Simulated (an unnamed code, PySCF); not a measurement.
System: C6H14S, charge 0, multiplicity 1. 
Coordinates optimised at B3LYP-D3(BJ)/def2-TZVP (unnamed code):
```
C
H 1 1.0932
H 1 1.0936 2 106.41
C 1 1.5239 2 108.96 3 118.23
H 4 1.0921 1 110.26 2 62.18
H 4 1.0932 5 107.00 1 -120.66
C 1 1.5278 2 109.96 3 -118.05
H 7 1.0958 1 109.47 2 -179.39
H 7 1.0958 8 106.06 1 -117.87
C 7 1.5269 8 109.22 9 -117.61
H 10 1.0947 7 109.13 8 -179.82
H 10 1.0949 11 106.10 7 -117.47
C 10 1.5258 11 109.60 12 -118.24
H 13 1.0915 10 111.50 11 58.04
H 13 1.0927 14 107.74 10 122.10
H 13 1.0927 14 107.75 15 115.76
S 4 1.8195 5 104.53 6 -114.96
C 17 1.8127 4 100.56 5 169.12
H 18 1.0891 17 106.76 4 -175.11
H 18 1.0891 19 108.67 17 120.90
H 18 1.0907 19 108.78 20 119.51
```

PBE beside other levels, property by property. Valence correlation only, unless marked. Open shells are spin-unrestricted. Spin-orbit coupling is left out. Non-relativistic. Basis-set limits of correlation are two-point, X^-3; Hartree-Fock from the larger set. [CCSD(T)-MP2]/basis is that difference in the basis named. Rows marked 298 K are enthalpies with B3LYP-D3(BJ) harmonic zero-point and thermal terms from PySCF. Enthalpies of formation rest on the atoms' values in the G2/97 table (older ones for B and Si), with no core term in the frozen-core levels. The coupled-cluster column (unnamed code) is a level with limits of its own: (a) RI-MP2/CBS(aug-cc-pV(T+d)Z,aug-cc-pV(Q+d)Z)+[CCSD(T)-MP2]/aug-cc-pV(T+d)Z; (b) RI-MP2/CBS(cc-pV(T+d)Z,cc-pV(Q+d)Z)+[CCSD(T)-MP2]/cc-pV(T+d)Z.

```tsv
property	PBE/def2-TZVPD (unnamed code)	B2PLYP/def2-TZVPD (unnamed code)	RI-MP2/CBS(cc-pV(T+d)Z,cc-pV(Q+d)Z) (unnamed code)	CCSD(T)/cc-pV(D+d)Z (unnamed code)	coupled cluster	measured
enthalpy of formation at 298 K by atomisation (kcal/mol)	-50.8	-0.8	-45.2	101.7	-29.1 (a)	-29.1
C-S bond dissociation enthalpy, 298 K, to CCCCC[S] + [CH3] (CH3) (kcal/mol)	71.5	68.5	78.7	67.1	73.8 (b)	-
C-C bond dissociation enthalpy, 298 K, to [CH3] (CH3) + [CH2]CCCSC (kcal/mol)	86.8	85.5	94.8	87.5	90.3 (b)	-
C-H bond dissociation enthalpy, 298 K, to C[CH]CCCSC + H atom (kcal/mol)	93.4	96.0	99.7	95.4	99.8 (b)	-
```

Measured values: CRC Handbook, as tabulated in the package chemicals; they hold spin-orbit effects, and any other conformers, which all levels lack, and core correlation, which the frozen-core levels lack. This is an older compilation, not checked against later work.

As the rows show:
- enthalpy of formation at 298 K by atomisation: PBE lies 21.7 kcal/mol below the measured value.
- C-S bond dissociation enthalpy, 298 K, to CCCCC[S] + [CH3] (CH3): PBE lies 2.3 kcal/mol below coupled cluster.
- C-C bond dissociation enthalpy, 298 K, to [CH3] (CH3) + [CH2]CCCSC: PBE lies 3.5 kcal/mol below coupled cluster.
- C-H bond dissociation enthalpy, 298 K, to C[CH]CCCSC + H atom: PBE lies 6.4 kcal/mol below coupled cluster.
